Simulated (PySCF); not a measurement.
A mixed set of molecules. Level of theory: PySCF 2.14.0, density-fitted response routines, TDDFT PBE0/def2-SVPD, vertical, gas phase, core orbitals frozen in the response. Geometries: PBE0-D3(BJ)/def2-SVP; one conformer of each isolated species. Triplets are in the Tamm–Dancoff approximation. Relativistic effects are left out although some hold elements past zinc. Ions are computed without counter-ions or solvent.

Question: Rank by computed lowest triplet energy, highest first.
A. `n1ccccn1`
B. `FP(F)F`
C. `[NH2][GeH2][NH2]`
D. `FC1(F)C[C@H]1Cl`
E. `Cc1ccc2nccn2c1`
F. `C#CC1(c2c[cH+]2)CC1`
G. `c1cnccn1`

Answer: D (6.09 eV), C (5.93 eV), B (5.78 eV), F (3.77 eV), G (3.24 eV), E (3.08 eV), A (2.68 eV).

| SMILES | T1 (eV) | f (S1) | S1 (eV) | HOMO (eV) | LUMO (eV) | S1 mainly |
| --- | --- | --- | --- | --- | --- | --- |
| FC1(F)C[C@H]1Cl | 6.09 | 0.002 | 6.75 | -8.33 | 0.06 | H→L (98%) |
| [NH2][GeH2][NH2] | 5.93 | 0.036 | 6.28 | -7.26 | 0.34 | H→L (90%) |
| FP(F)F | 5.78 | 0.177 | 8.05 | -9.57 | -0.57 | H→L/L+1 (≥97%) |
| C#CC1(c2c[cH+]2)CC1 | 3.77 | 0.002 | 4.05 | -11.60 | -6.64 | H→L (100%) |
| c1cnccn1 | 3.24 | 0.005 | 3.96 | -7.33 | -1.62 | H→L (100%) |
| Cc1ccc2nccn2c1 | 3.08 | 0.072 | 4.28 | -6.15 | -1.03 | H→L (90%) |
| c1ccnnc1 | 2.68 | 0.004 | 3.48 | -6.79 | -1.58 | H→L (100%) |

H and L stand for HOMO and LUMO. A slash joins orbitals within 0.01 eV of each other, whose weights are summed (≥ marks a lower bound).

- `FC1(F)C[C@H]1Cl`: Löwdin shares by element: HOMO chlorine 42%, carbon 32% or more, fluorine 8% or more (atoms not listed hold the other 18%); LUMO chlorine 48%, carbon 36% (atoms not listed hold the other 16%).
- `[NH2][GeH2][NH2]`: Löwdin shares by element: HOMO nitrogen 71%, germanium 9%, hydrogen 5% or more; LUMO germanium 44%, hydrogen 18% or more, nitrogen 10% or more (atoms not listed hold the other 29%).
- `FP(F)F`: Löwdin shares by element: HOMO phosphorus 54%, fluorine 46%; LUMO (one of a set within 0.03 eV) phosphorus 57%, fluorine 43%.
- `C#CC1(c2c[cH+]2)CC1`: Löwdin shares by element: HOMO carbon 86% or more; LUMO carbon 88% or more, hydrogen 6% or more.
- `c1cnccn1`: Löwdin shares by element: HOMO nitrogen 56%, carbon 17% or more (atoms not listed hold the other 27%); LUMO nitrogen 50%, carbon 23% or more (atoms not listed hold the other 27%).
- `Cc1ccc2nccn2c1`: Löwdin shares by element: HOMO carbon 45% or more, nitrogen 16% or more (atoms not listed hold the other 39%); LUMO carbon 56% or more, nitrogen 10% or more (atoms not listed hold the other 34%).
- `c1ccnnc1`: Löwdin shares by element: HOMO nitrogen 78%, carbon 15% or more; LUMO nitrogen 42%, carbon 40% or more (atoms not listed hold the other 18%).

Run times: 7 timed runs behind this (TDDFT PBE0/def2-SVPD; inputs of 4 to 18 atoms) took 5.9 s to 4 min of wall time each (median 41 s), on one thread of Intel Xeon 6975P-C or Intel Xeon at 2.7 GHz (where recorded). Some hosts were shared, so the times are rough.
